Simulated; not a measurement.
`CC/C(F)=C\F` + H₂ → `C/C(F)=C\F` + CH₄ at 500 K and 1 bar (hydrogenolysis of a C–C bond).

Calculated with an electronic-structure code (gas phase, PBE0-D4/def2-TZVP geometries, no zero-point term in ΔE). CCSD(T)/CBS adds triple-zeta CCSD(T) − MP2 to the extrapolated MP2 energy (def2 sets, frozen cores). This one scheme is used for every species. Double bonds are as drawn, so ΔE can hold a change between cis and trans. Each species was taken in one conformer, which may not be the lowest.

```csv
species,CCSD(T)/CBS energy (Eh),H − E (kJ/mol),S (J/(mol·K))
`CC/C(F)=C\F`,-355.36850,291.4,400.4
H₂,-1.17544,41.0,145.5
`C/C(F)=C\F`,-316.10793,207.0,355.4
CH₄,-40.46206,135.6,206.8
```

H − E and S are ideal-gas, rigid-rotor, harmonic terms from PBE0-D4/def2-TZVP, for one conformer and one mirror image of each species. For small species the MP2-based limit differs from directly extrapolated CCSD(T) by up to some mEh (0.8 for H₂); such offsets cancel only in part. 1 Eh = 2625.50 kJ/mol, R = 8.31446 J/(mol·K).

Q: By hand: ΔE, ΔH, ΔS and ΔG.

A: ΔE = (-316.10793) + (-40.46206) − (-355.36850) − (-1.17544) = -0.02605 Eh = -68.4 kJ/mol. Δ(H − E) = 207.0 + 135.6 − 291.4 − 41.0 = 10.2, so ΔH = -58.2 kJ/mol. ΔS = 355.4 + 206.8 − 400.4 − 145.5 = 16.3 J/(mol·K). ΔG = -58.2 − 500 × (16.3)/1000 = -66.4 kJ/mol.

Q: By hand: the equilibrium constant, and the temperature at which ΔG would vanish if ΔH and ΔS stayed fixed.

A: log₁₀ K = −ΔG/(RT ln 10) = 6.9. ΔH and −TΔS have one sign here, so there is no such temperature.

ΔH outweighs TΔS. A doubt of 5 kJ/mol in ΔE shifts log₁₀ K by 0.5 here. Other conformers and mirror images would add mixing entropy, several J/(mol·K) or more a flexible species. These are equilibria of isolated gas molecules and say nothing of rates. Largest T1 diagnostic: 0.012 (customary marks: 0.02 for closed shells, 0.045 for open ones).

Wall-clock times of runs on species here (2 to 12 atoms): PBE0-D4/def2-TZVP relaxation (4 runs), 0.15 to 39 s each; PBE0-D4/def2-TZVP vibrational analysis (4 runs), 0.15 s to 2.5 min each. They ran on 2 to 4 threads of Arm Neoverse V1 (where recorded). Some hosts were shared, and the program was a development build.
